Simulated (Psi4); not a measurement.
**BH2F− (SMILES [BH2-]F) at U-wB97M-V/jun-cc-pVTZ (sweep point 8)**

Aim: the vertical ionisation energy of BH2F− at U-wB97M-V/jun-cc-pVTZ (sweep point 8), from 2 runs. 

Program for the calculation: Psi4 1.11.

## 1. Starting point

BH2F− has 4 atoms, charge -1, and is taken as a doublet. SMILES: `[BH2-]F`. The coordinates come from a GFN2-xTB relaxation.

Bond lengths: B1–F2 1.499 Å, B1–H3 1.242 Å, B1–H4 1.242 Å. Angles: F2–B1–H3 108.4°, F2–B1–H4 108.4°, H3–B1–H4 113.0°.

## 2. A single-point energy at U-wB97M-V/jun-cc-pVTZ (sweep point 8)

The input, calc.inp:

```
memory 1600 mb

molecule mol {
  -1 2
  B     -0.16315895     0.57528932     0.19347016
  F      1.95002729    -0.88594140     1.38509366
  H     -2.15493029    -0.63054492     0.48412894
  H      0.36804306     0.94119699    -2.06267386
  units au
  symmetry c1
}

set {
  basis                jun-cc-pVTZ
  reference            uks
  puream               true
  scf_type             pk
  dft_radial_points    99
  dft_spherical_points 590
  maxiter              150
}

E, wfn = energy("wb97m-v", return_wfn=True)
```

Command:

```sh
$ psi4 -i calc.inp -o calc.out -n 1
```

calc.out:

```text
[...]
  Running in c1 symmetry.
[...]
  Nuclear repulsion =   24.681591592779277
[...]
  Multiplicity = 2
[...]
  Nalpha       = 9
  Nbeta        = 8
[...]
    Number of basis functions: 106
[...]
   @UKS iter   1:  -125.78888865086844   -7.33742e-01   4.25209e-03 DIIS/ADIIS
[...]
   @UKS iter   9:  -125.89722341338539   -4.25682e-07   7.12470e-07 DIIS
[...]
   @S^2 Observed:                7.512620105E-01
[...]
    Orbital Energies [Eh]
    ---------------------
    Alpha Occupied:
       1A    -24.644713     2A     -6.702067     3A     -1.052236
       4A     -0.410431     5A     -0.306158     6A     -0.306023
       7A     -0.278309     8A     -0.178771     9A     -0.012294
    Alpha Virtual:
      10A      0.152078    11A      0.158556    12A      0.170897
      13A      0.192377    14A      0.287586    15A      0.300217
      16A      0.317405    17A      0.328807    18A      0.334999
      19A      0.341791    20A      0.404489    21A      0.405899
      22A      0.446873    23A      0.450545    24A      0.470287
      25A      0.514682    26A      0.519874    27A      0.544968
[...]
  @UKS Final Energy:  -125.89722341338539
   => Energetics <=
    Nuclear Repulsion Energy =             24.6815915927792773
    One-Electron Energy =                -226.6225714545743415
    Two-Electron Energy =                  86.9281099820271663
    DFT Exchange-Correlation Energy =     -10.9545836780115629
    Empirical Dispersion Energy =           0.0000000000000000
    VV10 Nonlocal Energy =                  0.0702301443940611
    Total Energy =                       -125.8972234133853902
[...]
 Multipole Moments:
 ------------------------------------------------------------------------------------
     Multipole            Electronic (a.u.)      Nuclear  (a.u.)        Total (a.u.)
 ------------------------------------------------------------------------------------
 L = 1.  Multiply by 2.5417464519 to convert [e a0] to [Debye]
 Dipole X            :          2.5943119           -1.7653708            0.8289411
 Dipole Y            :         -1.3100223            0.3023381           -1.0076842
 Dipole Z            :          1.7617617           -1.5623787            0.1993830
 Magnitude           :                                                    1.3199714
[...]
```

It took 81 s on 1 thread of Intel Xeon Platinum 8259CL at 2.50GHz (Skylake/Cascade Lake), shared host; peak memory 0.79 GiB.

## 3. Singlet neutral BH2F at the same level

The input, calc.in:

```
memory 1600 mb

molecule molecule1 {
  0 1
  B     -0.16315895     0.57528932     0.19347016
  F      1.95002729    -0.88594140     1.38509366
  H     -2.15493029    -0.63054492     0.48412894
  H      0.36804306     0.94119699    -2.06267386
  units bohr
  symmetry c1
}

set globals {
  basis jun-cc-pVTZ
  reference rks
  puream true
  scf_type pk
  dft_radial_points 99
  dft_spherical_points 590
}

energy('wb97m-v')
```

Command:

```sh
$ psi4 calc.in calc.out -n 1
```

calc.out:

```text
[...]
  Running in c1 symmetry.
[...]
  Nuclear repulsion =   24.681591592779277
[...]
  Multiplicity = 1
[...]
  Nalpha       = 8
  Nbeta        = 8
[...]
    Number of basis functions: 106
[...]
   @RKS iter   1:  -125.82865145559987   -7.73505e-01   3.33259e-03 DIIS/ADIIS
[...]
   @RKS iter   7:  -125.87411749575693   -3.23340e-07   8.38455e-07 DIIS
[...]
    Orbital Energies [Eh]
    ---------------------
    Doubly Occupied:
       1A    -24.899956     2A     -7.007769     3A     -1.298255
       4A     -0.659317     5A     -0.551037     6A     -0.547548
       7A     -0.522326     8A     -0.430056
[...]
  @RKS Final Energy:  -125.87411749575693
   => Energetics <=
    Nuclear Repulsion Energy =             24.6815915927792773
    One-Electron Energy =                -222.5055667872269112
    Two-Electron Energy =                  82.7394387096048831
    DFT Exchange-Correlation Energy =     -10.8570568778951042
    Empirical Dispersion Energy =           0.0000000000000000
    VV10 Nonlocal Energy =                  0.0674758669809159
    Total Energy =                       -125.8741174957569342
[...]
 Multipole Moments:
 ------------------------------------------------------------------------------------
     Multipole            Electronic (a.u.)      Nuclear  (a.u.)        Total (a.u.)
 ------------------------------------------------------------------------------------
 L = 1.  Multiply by 2.5417464519 to convert [e a0] to [Debye]
 Dipole X            :          1.2979557           -1.7653708           -0.4674150
 Dipole Y            :          0.2553974            0.3023381            0.5577356
 Dipole Z            :          1.4435953           -1.5623787           -0.1187834
 Magnitude           :                                                    0.7373298
[...]
```

Run time: 56 s. Hardware: 1 thread of Intel Xeon Platinum 8259CL at 2.50GHz (Skylake/Cascade Lake), shared host; peak memory 0.79 GiB.

## 4. Outcome

Level: U-wB97M-V/jun-cc-pVTZ (sweep point 8).

| quantity | value |
| --- | --- |
| doublet BH2F−: total energy | -125.89722 Eh |
| doublet BH2F−: HOMO energy (highest over α and β) | -0.33 eV |
| doublet BH2F−: LUMO energy (lowest over α and β) | 4.14 eV |
| doublet BH2F−: ⟨S²⟩ | 0.751 |
| singlet neutral BH2F: total energy | -125.87412 Eh |
| singlet neutral BH2F: dipole moment | 1.87 D |
| singlet neutral BH2F: HOMO energy | -11.70 eV |
| singlet neutral BH2F: LUMO energy | -0.94 eV |
| singlet neutral BH2F: HOMO–LUMO gap | 10.76 eV |
| vertical detachment energy (to the singlet neutral) | 0.629 eV |

Removing an electron at fixed nuclei costs 0.63 eV (14.5 kcal/mol). 
